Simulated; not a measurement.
Voigt–Reuss–Hill bulk modulus of α-phase Ga at several levels of theory

No measured bulk modulus is used here. The LDA, PBEsol and r²SCAN rows are at the measured cell, the PBE and PBE-D3(BJ) rows each at the level's own equilibrium cell.

```csv
level (code),value (GPa),cell (Å³/atom)
LDA,46.3,19.59
PBE,…,20.30
PBEsol,52.1,19.59
PBE-D3(BJ),56.7,19.38
r²SCAN,56.7,19.59
```

Problem. Complete the blanks.

Solution. 
- PBE, value (GPa): 48.4

PBE-D3(BJ): the dispersion coefficients are held fixed in the derivatives. Values are at the measured cell; PBE at the level's own equilibrium cell; PBE-D3(BJ) at the level's own equilibrium cell. Cutoffs differ between the levels. The program's density-functional and Hartree–Fock values are scalar-relativistic unless marked +SOC, with PAW data made under PBE.
